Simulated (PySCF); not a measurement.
One of the candidates below gave these computed data.

All candidates are C5H10O.

* NMR, other nuclei: isotropic shieldings of nuclei other than C and H, by class: -350 (1 O) ppm [GIAO B3LYP/pcSseg-2]
* Valence photoelectron: vertical ionisation energy: 9.98 eV [ΔSCF CAM-B3LYP/def2-SVPD]
* 1H NMR: chemical shifts (computed TMS as zero) by class: 10.16 (1 H), 2.41 (2 H), 1.51 (2 H), 1.21 (2 H), 1.04 (3 H) ppm [GIAO B3LYP/pcSseg-2]
* Couplings: largest of the computed one-bond spin–spin couplings (means over like bonds): 13C–1H +173.1, 13C–1H +132.6 (×2), 13C–1H +131.9 (×3), 13C–1H +129.2 (×2), 13C–1H +127.8 (×2), 13C–13C +41.6, 13C–13C +39.1, 13C–13C +37.3 Hz [B3LYP/pcJ-1, spin–dipole term left out]
* Dipole: 2.85 D [CAM-B3LYP/def2-SVPD]
* Rotational structure: rotational constants A, B, C: 10.370, 1.475, 1.334 GHz [PBE0-D3(BJ)/def2-SVP]
* UV, first state: lowest singlet excitation: 4.38 eV (283 nm, f = 0.000) [TDDFT CAM-B3LYP/def2-SVPD]
* Polarisability: 65.4 au [CAM-B3LYP/def2-SVPD]
* Triplet: lowest triplet excitation (Tamm–Dancoff): 3.78 eV [TDA CAM-B3LYP/def2-SVPD]
* 13C NMR: chemical shifts (computed TMS as zero) by class: 210.1 (1 C), 53.3 (1 C), 29.4 (1 C), 28.9 (1 C), 17.5 (1 C) ppm [GIAO B3LYP/pcSseg-2]

Gas-phase values; electronic properties from PySCF, density fitting. Levels stand in brackets. One conformer (not necessarily the lowest) at the PBE0-D3(BJ)/def2-SVP geometry, without solvent, vibrations or thermal averaging. NMR classes are plain means over equivalent atoms (diastereotopic ones count apart unless rotation or inversion swaps them), as if these changed places fast.

Question: Which candidate is it?
A. `CC(=O)C(C)C`
B. `OCC1CCC1`
C. `CCCCC=O`
D. `C[C@H]1CCOC1`
E. `C1CCOCC1`

Answer: C. It is `CCCCC=O`. Numbering: `[CH3:1][CH2:2][CH2:3][CH2:4][CH:5]=[O:6]`. Its formula, C5H10O, gives 1 degree of unsaturation: 0 rings and 1 π bond in the structure found. 5 carbons fall into 5 classes; from least to most shielded: aldehyde carbon [C5] (210.1 ppm), sp3 carbon next to a carbonyl [C4] (53.3 ppm), chain CH2 carbon [C3] (29.4 ppm), chain CH2 carbon [C2] (28.9 ppm), methyl carbon [C1] (17.5 ppm). Hydrogen classes from least to most shielded: 1 H on an aldehyde carbon, C5 (10.16 ppm), 2 H on an sp3 carbon next to a carbonyl, C4 (2.41 ppm), 2 H on a chain CH2 carbon, C3 (1.51 ppm), 2 H on a chain CH2 carbon, C2 (1.21 ppm), 3 H on a methyl carbon, C1 (1.04 ppm). The other shieldings belong to: -350 ppm, aldehyde oxygen [O6]. The couplings run between: +173.1 Hz, aldehyde carbon [C5] and its hydrogen; +132.6 Hz, chain CH2 carbon [C3] and its hydrogen (with 1 like pair); +131.9 Hz, methyl carbon [C1] and its hydrogen (with 2 like pairs); +129.2 Hz, chain CH2 carbon [C2] and its hydrogen (with 1 like pair); +127.8 Hz, sp3 carbon next to a carbonyl [C4] and its hydrogen (with 1 like pair); +41.6 Hz, sp3 carbon next to a carbonyl [C4] and aldehyde carbon [C5]; +39.1 Hz, chain CH2 carbon [C3] and sp3 carbon next to a carbonyl [C4]; +37.3 Hz, methyl carbon [C1] and chain CH2 carbon [C2]. The first electron is taken from the HOMO, whose largest Löwdin shares are 0.58 on the aldehyde oxygen, 0.16 on the aldehyde carbon, 0.11 on the sp3 carbon next to a carbonyl and 0.09 on the formyl hydrogen. By its constants the optimised geometry is an asymmetric top.

The others, at the same levels:
- `C[C@H]1CCOC1` fails: its computed lowest singlet excitation is 7.10 eV (175 nm, f = 0.010) (against 4.38 eV), static isotropic polarisability is 62.6 au (against 65.4 au) and rotational constant A is 6.706 GHz (against 10.370 GHz).
- `C1CCOCC1` fails: its computed lowest singlet excitation is 7.21 eV (172 nm, f = 0.008) (against 4.38 eV), vertical ionisation energy is 9.50 eV (against 9.98 eV) and lowest triplet excitation (Tamm–Dancoff) is 7.04 eV (against 3.78 eV).
- `OCC1CCC1` fails: its computed lowest singlet excitation is 7.04 eV (176 nm, f = 0.006) (against 4.38 eV), vertical ionisation energy is 10.20 eV (against 9.98 eV) and lowest triplet excitation (Tamm–Dancoff) is 6.73 eV (against 3.78 eV).
- `CC(=O)C(C)C` fails: its computed vertical ionisation energy is 9.48 eV (against 9.98 eV), rotational constant A is 4.687 GHz (against 10.370 GHz) and smallest rotational constant is 2.099 GHz (against 1.334 GHz).

Each candidate is one conformer, not necessarily the lowest. The conformers computed, where there is a choice (atom-mapped SMILES and torsion angles):
- `[CH3:1][CH2:2][CH2:3][CH2:4][CH:5]=[O:6]`: C1–C2–C3–C4 180°, C2–C3–C4–C5 -178°, C3–C4–C5–O6 1°
- `[OH:1][CH2:2][CH:3]1[CH2:4][CH2:5][CH2:6]1`: O1–C2–C3–C4 68°, H–O1–C2–C3 -58°
- `[CH3:1][C:2](=[O:3])[CH:4]([CH3:5])[CH3:6]`: C1–C2–C4–C5 -178°

The conformers of `C[C@H]1CCOC1` aren't listed.

Wall time of the runs with 16 atoms in the input: B3LYP/pcJ-1 indirect spin-spin coupling, 33 s; B3LYP/pcSseg-2 NMR shielding, 48 s; PBE0-D3(BJ)/def2-SVP geometry optimisation (3 runs), 44 to 90 s each; TDDFT CAM-B3LYP/def2-SVPD (5 runs), 55 s to 2.7 min each. They ran on one thread of Arm Neoverse V2 or Intel Xeon 6975P-C (where recorded). This isn't a like-for-like benchmark. Some hosts were shared with other jobs, which can slow a run.
